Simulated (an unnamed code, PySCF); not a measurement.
Molecule: C₆H₉N, net charge 0, singlet state. 
Coordinates optimised at B3LYP-D3(BJ)/def2-TZVP (unnamed code):
```xyz
16

C      2.4969    -0.6045     0.1651
C      1.1302    -0.0632    -0.0704
C      0.6978     1.0297    -0.7808
C     -0.7225     1.0853    -0.6759
C     -1.1297     0.0253     0.0966
N      0.0078    -0.6630     0.4566
C     -2.4850    -0.4093     0.5332
H      2.6074    -1.6233    -0.2192
H      2.7536    -0.6242     1.2288
H      3.2324     0.0201    -0.3401
H      1.3339     1.7145    -1.3175
H     -1.3753     1.8206    -1.1173
H      0.0175    -1.4905     1.0266
H     -2.7297    -1.4142     0.1752
H     -3.2358     0.2735     0.1378
H     -2.5835    -0.4151     1.6232
```
Charge 0, spin multiplicity 1.


Quantity: enthalpy of formation at 298 K (from the atomisation energy, B3LYP-D3(BJ)/def2-TZVP harmonic zero-point and thermal terms from PySCF, and the atoms' enthalpies of formation in the G2/97 table; no spin-orbit terms, and no core term in the frozen-core levels), in kcal/mol. Correlated levels leave the core frozen unless marked. UHF or UKS for open shells. Spin-orbit coupling is left out. Non-relativistic. The coupled-cluster limit lacks core correlation, which all-electron functionals hold. CBS(X,Y): correlation extrapolated as X^-3; Hartree-Fock from the larger set.

```csv
level,program,enthalpy of formation at 298 K (kcal/mol)
revPBE/def2-TZVPD,unnamed code,25.7
r2SCAN-D4/def2-TZVPD,unnamed code + dftd4,3.4
B97M-V/def2-TZVPD,unnamed code,7.7
PBE0/STO-3G,unnamed code,-265.2
```

### Question
Predict the CCSD(T)/CBS(cc-pVTZ,cc-pVQZ) result (unnamed code).

### Answer
14.6 kcal/mol
